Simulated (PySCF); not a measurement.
# C5H8S: a tour of settings, part 2 of 2

PySCF 2.14.0. Atoms count from 0.

## (4) Shielding tensors: B97-2/pcSseg-1

The job: settings as JSON, then the geometry in Å.

```
{"job": {"kind": "nmr", "xc": "B97-2", "basis": "pcSseg-1", "pop": true, "scf": {"level_shift": 0.2}}, "charge": 0, "multiplicity": 1}
S      0.380833     2.656957     1.153764
C      0.169599     1.184520     0.515443
C     -1.151534     0.520588     0.292160
C     -0.837640    -0.686219    -0.592831
C      0.584730    -1.071592    -0.180064
C      1.265997     0.277229     0.055796
H     -1.539087     0.196494     1.263000
H     -1.883916     1.205876    -0.134518
H     -1.546651    -1.500438    -0.455194
H     -0.853238    -0.389482    -1.642958
H      0.561126    -1.641859     0.750242
H      1.090925    -1.668878    -0.936324
H      1.669039     0.676074    -0.880359
H      2.089138     0.240256     0.769679
```

Method: GIAO B97-2/pcSseg-1 NMR shielding, non-relativistic, gas phase.

Output:

```text
final grid: 110768 points
cycle   1  E = -593.3709426025  dE =  7.605e-01  |g| = 4.488e-01  |ddm| = 3.350e+00
cycle   2  E = -593.3704086642  dE =  5.339e-04  |g| = 5.575e-01  |ddm| = 1.189e+00
cycle   3  E = -593.4336093348  dE = -6.320e-02  |g| = 1.713e-01  |ddm| = 3.925e-01
cycle   4  E = -593.4418333678  dE = -8.224e-03  |g| = 4.577e-02  |ddm| = 2.289e-01
cycle   5  E = -593.4425155146  dE = -6.821e-04  |g| = 6.996e-03  |ddm| = 7.554e-02
cycle   6  E = -593.4425384642  dE = -2.295e-05  |g| = 2.693e-03  |ddm| = 1.606e-02
cycle   7  E = -593.4425417599  dE = -3.296e-06  |g| = 1.506e-03  |ddm| = 4.937e-03
cycle   8  E = -593.4425426056  dE = -8.457e-07  |g| = 4.208e-04  |ddm| = 2.570e-03
cycle   9  E = -593.4425427164  dE = -1.108e-07  |g| = 9.799e-05  |ddm| = 1.236e-03
cycle  10  E = -593.4425427305  dE = -1.409e-08  |g| = 4.714e-05  |ddm| = 4.776e-04
cycle  11  E = -593.4425427332  dE = -2.718e-09  |g| = 2.635e-05  |ddm| = 1.864e-04
cycle  12  E = -593.4425427339  dE = -6.055e-10  |g| = 1.377e-05  |ddm| = 7.351e-05
level shift removed, Fock matrix diagonalised once more
converged SCF energy = -593.4425427339

GIAO shielding tensors (ppm)
atom      isotropic    diamagn.    paramagn.     s11        s22        s33       span
  0 S     -388.468    1056.672   -1445.140  -1569.221   -330.029    733.845   2303.066
  1 C      -94.100     259.683    -353.783   -246.438   -151.107    115.245    361.683
  2 C      131.295     247.804    -116.509    114.240    116.936    162.708     48.468
  3 C      155.328     247.563     -92.235    131.295    163.371    171.317     40.022
  4 C      155.323     247.567     -92.244    131.308    163.338    171.324     40.015
  5 C      131.333     247.816    -116.483    114.341    116.880    162.779     48.437
  6 H       28.933      29.611      -0.679     24.809     28.486     33.504      8.695
  7 H       28.651      29.675      -1.024     24.563     28.781     32.608      8.044
  8 H       29.623      29.760      -0.136     25.339     27.569     35.962     10.623
  9 H       29.836      30.525      -0.690     25.360     28.418     35.729     10.369
 10 H       29.828      30.526      -0.698     25.351     28.415     35.718     10.367
 11 H       29.619      29.754      -0.136     25.334     27.563     35.959     10.625
 12 H       28.930      29.613      -0.683     24.792     28.505     33.492      8.701
 13 H       28.645      29.666      -1.021     24.552     28.774     32.608      8.055
```

Run time: 19 s. Hardware: 1 thread of Intel Xeon Platinum 8488C, shared host; peak memory 0.98 GiB.

Shifts follow as δ = σ(reference) − σ, with reference shieldings (ppm) from runs at the same level and on the same kind of geometry: 1H TMS 31.82, 13C TMS 186.2. The references are single molecules in the gas phase. Atoms listed in one row are averaged.

```csv
atoms,environment,σ (ppm),δ (ppm)
C1,thiocarbonyl carbon,-94.1,280.3
"C2, C5",sp3 CH2 in a ring,131.3,54.9
"C3, C4",sp3 CH2 in a ring,155.3,30.9
"H6, H7, H12, H13",hydrogen on an sp3 CH2 in a ring,28.79,3.03
"H8, H9, H10, H11",hydrogen on an sp3 CH2 in a ring,29.73,2.10
S0,thione sulfur,-388,–
```

Charges from the same density, by scheme (e):

```csv
atoms,Mulliken,IAO,Hirshfeld,ESP fit
S0,-0.08,-0.10,-0.15,-0.28
C1,-0.36,-0.02,0.06,0.10
"C2, C5",-0.08,-0.28,-0.07,-0.01
"C3, C4",-0.21,-0.26,-0.06,0.06
```

Mayer bond orders: S0–C1 1.90, C1–C2 0.97, C2–C3 1.02, C3–C4 1.03, C4–C5 1.02, C5–C1 0.97.

Ring of atoms C1, C2, C3, C4, C5: NICS(0) 2.3, NICS(1) -2.5, NICS(1)zz -2.8 ppm (means of both faces). The ring holds saturated atoms, so no π current runs round it: these values come from its σ bonds, any local π bonds and neighbouring rings, and say nothing of aromaticity.

## (5) Excited states and response: X3LYP/aug-pcSseg-1

Settings changed since step 4:

```diff
@@ -1,2 +1,2 @@
-{"job": {"kind": "nmr", "xc": "B97-2", "basis": "pcSseg-1", "pop": true, "scf": {"level_shift": 0.2}}, "charge": 0, "multiplicity": 1}
+{"job": {"kind": "uv", "xc": "X3LYP", "basis": "aug-pcSseg-1", "nstates": 3, "ntriplets": 2, "tda": false, "grid": 4, "scf": {"guess": "sap"}}, "charge": 0, "multiplicity": 1}
 S      0.380833     2.656957     1.153764
```

Method: TDDFT X3LYP/aug-pcSseg-1, vertical, gas phase, core orbitals frozen in the response.

Output:

```text
final grid: 297400 points
cycle   1  E = -463.7309533216  dE =  1.168e+02  |g| = 1.261e+01  |ddm| = 2.075e+03
cycle   2  E = -352.3018540959  dE =  1.114e+02  |g| = 1.801e+01  |ddm| = 2.068e+03
cycle   3  E = -571.5600660334  dE = -2.193e+02  |g| = 8.516e+00  |ddm| = 6.691e+01
cycle   4  E = -568.5615812307  dE =  2.998e+00  |g| = 5.939e+00  |ddm| = 4.414e+01
cycle   5  E = -535.8461481802  dE =  3.272e+01  |g| = 1.175e+01  |ddm| = 4.814e+02
cycle   6  E = -558.3066097763  dE = -2.246e+01  |g| = 8.314e+00  |ddm| = 4.236e+01
cycle   7  E = -578.8238306718  dE = -2.052e+01  |g| = 5.908e+00  |ddm| = 4.866e+02
cycle   8  E = -588.5837836241  dE = -9.760e+00  |g| = 3.774e+00  |ddm| = 2.884e+01
cycle   9  E = -591.1084341827  dE = -2.525e+00  |g| = 2.131e+00  |ddm| = 8.114e+00
cycle  10  E = -593.2451858905  dE = -2.137e+00  |g| = 6.345e-01  |ddm| = 5.756e+00
cycle  11  E = -593.1331993376  dE =  1.120e-01  |g| = 9.595e-01  |ddm| = 3.366e+00
cycle  12  E = -593.3559859784  dE = -2.228e-01  |g| = 1.459e-01  |ddm| = 2.083e+00
cycle  13  E = -593.3629593911  dE = -6.973e-03  |g| = 6.830e-02  |ddm| = 4.082e-01
cycle  14  E = -593.3640979642  dE = -1.139e-03  |g| = 2.837e-02  |ddm| = 1.828e-01
cycle  15  E = -593.3643064635  dE = -2.085e-04  |g| = 5.787e-03  |ddm| = 7.327e-02
cycle  16  E = -593.3643137899  dE = -7.326e-06  |g| = 2.285e-03  |ddm| = 1.781e-02
cycle  17  E = -593.3643150399  dE = -1.250e-06  |g| = 4.443e-04  |ddm| = 5.785e-03
cycle  18  E = -593.3643150894  dE = -4.942e-08  |g| = 8.191e-05  |ddm| = 1.640e-03
cycle  19  E = -593.3643150910  dE = -1.623e-09  |g| = 2.612e-05  |ddm| = 4.421e-04
cycle  20  E = -593.3643150912  dE = -1.774e-10  |g| = 8.614e-06  |ddm| = 1.229e-04
converged SCF energy = -593.3643150912

Static polarisability (au): isotropic 80.403, principal 61.956 77.125 102.130

Singlet excitations
state   eV       nm        f      main configurations
  1   2.4702    501.9   0.00002   H->L 0.99
  2   4.8165    257.4   0.01670   H->L+1 0.95
  3   5.3803    230.4   0.15045   H-1->L 0.59, H->L+2 0.23, H->L+3 0.12

Triplet excitations (Tamm-Dancoff, eV): 2.0607 3.1955
```

Wall time 86 s (1 thread of Intel Xeon Platinum 8488C, shared host); peak memory 1 GiB.

This run: HOMO -6.02 eV, LUMO -2.05 eV; lowest singlet 2.47 eV.

## (6) NMR shieldings: LC-wPBE/MINI in methanol

Settings changed since step 5:

```diff
@@ -1,2 +1,2 @@
-{"job": {"kind": "uv", "xc": "X3LYP", "basis": "aug-pcSseg-1", "nstates": 3, "ntriplets": 2, "tda": false, "grid": 4, "scf": {"guess": "sap"}}, "charge": 0, "multiplicity": 1}
+{"job": {"kind": "nmr", "xc": "LC-wPBE", "basis": "MINI", "solvent": "methanol", "pop": true, "scf": {"guess": "atom"}}, "charge": 0, "multiplicity": 1}
 S      0.380833     2.656957     1.153764
```

Level: GIAO LC-wPBE/MINI NMR shielding, non-relativistic, IEF-PCM methanol.

Output:

```text
final grid: 110768 points
cycle   1  E = -589.6184775144  dE =  2.475e+00  |g| = 3.935e-01  |ddm| = 5.356e+00
cycle   2  E = -589.6505656437  dE = -3.209e-02  |g| = 3.597e-01  |ddm| = 1.405e+00
cycle   3  E = -589.6921046178  dE = -4.154e-02  |g| = 2.712e-02  |ddm| = 5.863e-01
cycle   4  E = -589.6927414594  dE = -6.368e-04  |g| = 8.885e-03  |ddm| = 1.091e-01
cycle   5  E = -589.6927916863  dE = -5.023e-05  |g| = 3.441e-03  |ddm| = 2.602e-02
cycle   6  E = -589.6928010929  dE = -9.407e-06  |g| = 8.750e-04  |ddm| = 1.360e-02
cycle   7  E = -589.6928018350  dE = -7.421e-07  |g| = 1.156e-04  |ddm| = 4.679e-03
cycle   8  E = -589.6928018564  dE = -2.142e-08  |g| = 5.437e-05  |ddm| = 6.387e-04
cycle   9  E = -589.6928018629  dE = -6.450e-09  |g| = 3.165e-05  |ddm| = 3.257e-04
cycle  10  E = -589.6928018671  dE = -4.241e-09  |g| = 9.915e-06  |ddm| = 4.253e-04
cycle  11  E = -589.6928018675  dE = -4.140e-10  |g| = 2.275e-06  |ddm| = 1.680e-04
converged SCF energy = -589.6928018675

GIAO shielding tensors (ppm)
atom      isotropic    diamagn.    paramagn.     s11        s22        s33       span
  0 S     -489.952    1051.214   -1541.166  -2210.932   -190.256    931.332   3142.264
  1 C       13.697     238.966    -225.269   -158.331     25.054    174.368    332.699
  2 C      178.165     234.097     -55.933    159.047    171.932    203.516     44.468
  3 C      200.045     232.340     -32.295    179.557    206.071    214.506     34.949
  4 C      200.043     232.336     -32.293    179.559    206.088    214.483     34.924
  5 C      178.190     234.080     -55.890    159.031    172.000    203.540     44.509
  6 H       27.577      24.956       2.620     21.523     25.642     35.565     14.041
  7 H       27.055      26.619       0.436     21.151     25.716     34.300     13.149
  8 H       28.406      26.545       1.861     22.166     25.096     37.956     15.790
  9 H       28.719      25.026       3.693     22.435     26.061     37.662     15.226
 10 H       28.710      25.018       3.693     22.426     26.058     37.648     15.222
 11 H       28.400      26.542       1.858     22.161     25.090     37.950     15.789
 12 H       27.568      24.977       2.591     21.502     25.655     35.548     14.047
 13 H       27.051      26.593       0.457     21.141     25.704     34.306     13.165
```

Run time: 5.4 s. Hardware: 1 thread of Intel Xeon Platinum 8488C, shared host; peak memory 0.58 GiB.

This run: σ C1 13.7, C2 178.2, C3 200.0, S0 -490, H6 27.31, H8 28.56 ppm (means over like atoms).

## (7) Run by run: electronic excitations

Excitations and ground-state properties, with basis size and wall time:

```csv
run,lowest singlet (eV),brightest (eV),f,gap (eV),α (Å³),μ (D),functions,time
HSE06/def2-SVPD,2.48,5.52,0.237,3.46,11.69,3.31,191,47 s
X3LYP/aug-pcSseg-1,2.47,5.38,0.150,3.97,11.91,3.24,235,86 s
```

## (8) Run by run: NMR shifts

Isotropic shieldings (ppm), means over like atoms, with basis size and wall time:

```csv
run,C1,C2,C3,H6,H8,S0,functions,time
B97-2/pcSseg-1,-94.1,131.3,155.3,28.79,29.73,-388,149,19 s
LC-wPBE/MINI in methanol,13.7,178.2,200.0,27.31,28.56,-490,42,5.4 s
```

## (9) Outcome

What follows sums up all 2 parts.

| quantity | value |
| --- | --- |
| lowest singlet (HSE06/def2-SVPD) | 2.48 eV (499 nm), f = 0.000 |
| brightest single state of those computed | state 2, 5.52 eV, f = 0.237 |
| lowest triplet | 2.03 eV |
| potential on the surface of density 0.002 e/bohr³, 1st and 99th percentile | -1.26 V and 0.96 V |
| largest coupling of the table (OLYP/Sadlej pVTZ) | 1J(C,H) C2–H6, 116.1 Hz (mean over like pairs) |
| 13C shifts against TMS (B97-2/pcSseg-1, means over atoms taken as alike) | 280.3, 54.9, 30.9 ppm |
| 1H shifts against TMS (B97-2/pcSseg-1, means over atoms taken as alike) | 3.03, 2.10 ppm |
| shieldings of S (B97-2/pcSseg-1) | S0 -388.5 ppm |
| range of the lowest singlet | 2.47 to 2.48 eV |
| range of the shielding of C1 | -94.1 to 13.7 ppm |
| property runs in this session | 5, of which 0 failed and 1 gave unsound results |

In words: Single values in the summary come from the first sound run of each kind (HSE06/def2-SVPD; OLYP/Sadlej pVTZ; B97-2/pcSseg-1), which need not be the best level. The first singlet state (HOMO→LUMO 1.00) lies at 2.48 eV and is dark; of the 3 states computed, the strongest absorption comes from state 2 at 5.52 eV. The lowest triplet lies 0.45 eV below the lowest singlet (triplets in Tamm-Dancoff, singlets in full TDDFT). By nearest atom (HSE06/def2-SVPD), the HOMO sits on S0 82 % and the LUMO on C1 42 %; S0 37 %. Of the pairs tabulated at OLYP/Sadlej pVTZ, C2–H6 (mean over like pairs) couples most strongly (116.1 Hz; Fermi contact 114.5 Hz). Couplings across rotatable bonds belong to this one conformer; where others are populated, the observed values are averages. At B97-2/pcSseg-1: The largest span, 2303 ppm, is at S0, where the paramagnetic term is -1445 ppm. Across the 2 runs the shielding of C1 moves most, between -94.1 (B97-2/pcSseg-1) and 13.7 ppm (LC-wPBE/MINI in methanol). A minimal basis is unusable for shieldings, so that end is no result. Couplings from bases without tight functions are rough.
